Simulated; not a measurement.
# ClH6NSi (built from SMILES Cl.N[SiH3]): search for a transition state

Is there a first-order saddle for this four-centre ligand exchange, which should form Si1–Cl7, N2–H6 and break Si1–N2, H6–Cl7, and which two structures does it connect?

The runs use an electronic-structure code, Gaussian basis; PBE0-D4, def2-SVP first, then def2-TZVP.

128 further runs of the same task are left out: 128 set aside as unsound or not needed.

### 1 Starting geometry

The guess: 9 atoms, charge 0, spin multiplicity 1.

Atoms are counted from 1 here; the program's logs count them from 0.

Bond lengths: Si1–H3 1.452 Å, Si1–H4 1.452 Å, Si1–H5 1.485 Å, N2–H8 1.008 Å, N2–H9 1.008 Å. Angles: H3–Si1–H4 130.4°, H3–Si1–H5 103.4°, H4–Si1–H5 103.5°, H8–N2–H9 111.0°.

As a file:

```xyz
9

Si   -0.18950    0.06210   -1.01020
N     0.00630   -0.52980    1.01790
H    -1.30000    0.98280   -1.17150
H     1.10630    0.02720   -1.66460
H    -0.78360   -1.25650   -1.34750
H     0.54740    0.66050    1.27700
Cl    0.82170    2.00380    0.18300
H     0.64850   -1.28570    1.19650
H    -0.85720   -0.66440    1.51940
```

Distances that are to change: Si1–Cl7 2.49 Å, N2–H6 1.33 Å, Si1–N2 2.12 Å, H6–Cl7 1.75 Å.

### 2 Relaxing the guess with the reacting distances held

Input file hold/in.yaml:

```yaml
crystal:
  periodic: [false, false, false]
  atoms:
    - {symbol: Si, position_ang: [-0.189500, 0.062100, -1.010200]}
    - {symbol: N, position_ang: [0.006300, -0.529800, 1.017900]}
    - {symbol: H, position_ang: [-1.300000, 0.982800, -1.171500]}
    - {symbol: H, position_ang: [1.106300, 0.027200, -1.664600]}
    - {symbol: H, position_ang: [-0.783600, -1.256500, -1.347500]}
    - {symbol: H, position_ang: [0.547400, 0.660500, 1.277000]}
    - {symbol: Cl, position_ang: [0.821700, 2.003800, 0.183000]}
    - {symbol: H, position_ang: [0.648500, -1.285700, 1.196500]}
    - {symbol: H, position_ang: [-0.857200, -0.664400, 1.519400]}
basis:
  gaussian: {orbitals: def2-SVP}
hamiltonian: {xc: pbe0, dispersion: d4}
relax: {f_tol: 0.08, max_steps: 120, escape_saddle: false, constraints: [{distance: [0, 6]}, {distance: [1, 5]}, {distance: [0, 1]}, {distance: [5, 6]}]}
```

Launch:

```
$ dft run in.yaml --threads 2 --pin off --events-out ev --progress --plain --max-ram 4352MiB
```

After this run come: Force constants to start from; Saddle search in the small basis; Saddle search in triple zeta; Checking the order of the point; Relaxing after a step of 0.30 Å one way along the mode; Relaxing after a step of 0.30 Å the other way along the mode.

**Question.** What will these runs give? Wanted: imaginary mode; barrier from the start side; barrier from the end side; energy of the step; pairs that change; zero-point energy at the saddle.

**Answer**, as computed:

| quantity | value |
| --- | --- |
| imaginary mode | 131i cm⁻¹ |
| barrier from the start side | 6.4 kcal/mol |
| barrier from the end side | 14.7 kcal/mol |
| energy of the step | -8.3 kcal/mol |
| pairs that change | Si1–Cl7 formed, N2–H6 formed, Si1–N2 broken, H6–Cl7 broken |
| zero-point energy at the saddle | 1.736 eV |

What this shows: One imaginary mode, 131i cm⁻¹, makes this a first-order saddle. The two relaxations end on the structures that were planned. At PBE0-D4/def2-TZVP the electronic barrier is 6.4 kcal/mol, about 11 kT at 298 K, and the step runs 8.3 kcal/mol downhill. A step off the saddle overshot and began above it in energy, so the link to its end is likely but not proven. Lower complexes than these ends may exist.

Cost: 136 of the runs behind this (inputs of 2 to 9 atoms) took 0.15 s to 1.7 min of wall time each (median 2.4 s), on 2 threads of Arm Neoverse V1. Of these: PBE0-D4/def2-TZVP relaxation (4 runs, 2 to 7 atoms), 1.2 to 9 s each; PBE0-D4/def2-TZVP vibrational analysis (7 runs, 2 to 9 atoms), 1.7 to 94 s each; PBE0-D4/def2-SVP (2 runs, 9 atoms), 7.5 to 53 s each; PBE0-D4/def2-TZVP (2 runs, 9 atoms), 40 s to 1.7 min each. Each time covers all that its run computed. The hosts were shared with other jobs. The program was a development build.
